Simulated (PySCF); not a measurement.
Gas-phase reaction: 3 Si(CH3)4 + 2 CHF → (CH3)2SiF2 + 2 (CH3)3Si + 2 C3H7 (i-propyl)

Energies from PySCF, thermal terms from the rigid-rotor harmonic-oscillator model, ideal gas at 1 bar. † marks an energy on the PBE0/def2-TZVP geometry and frequencies; other levels use their own. MP2 freezes the core. 6-31G* has spherical d functions here. Open shells (unrestricted): (CH3)3Si (multiplicity 2), C3H7 (i-propyl) (multiplicity 2); the rest are closed-shell singlets. B3LYP is the form with VWN-RPA correlation. CHF, (CH3)3Si: computed as isolated molecules; such fragments, hydroxides, amides, oligomers or adducts are transient or little studied in the gas. MP2 isn't extrapolated to the basis-set limit; its ΔH°(298 K) is -390.6 kJ in def2-SVP and -373.4 kJ in def2-TZVPP. The harmonic model lacks anharmonicity and excited electronic states, which grow with temperature; levels with a mode under 35 cm⁻¹ are left out. Internal rotation in Si(CH3)4, (CH3)2SiF2, (CH3)3Si, C3H7 (i-propyl) is treated as a harmonic vibration of one conformer, which makes the entropy rough.

| level | ΔE electronic, kJ | ΔH°(298 K), kJ | ΔS°(298 K), J/K | ΔG°(1000 K), kJ |
|---|---|---|---|---|
| B3LYP/6-31G* | -433 | -414 | 81 | -486 |
| BLYP/def2-TZVP† | -401 | -382 | 84 | -457 |
| HF/6-31G* | -525 | -502 | 77 | -570 |
| MP2/def2-SVP† | -410 | -391 | 84 | -466 |
| MP2/def2-TZVPP† | -392 | -373 | 84 | -448 |
| PBE/def2-SVP | -417 | -401 | 87 | -479 |
| PBE0/def2-SVP† | -434 | -415 | 84 | -490 |
ΔH° is lowest at HF/6-31G* and highest at MP2/def2-TZVPP†. No reference value is set beside these.
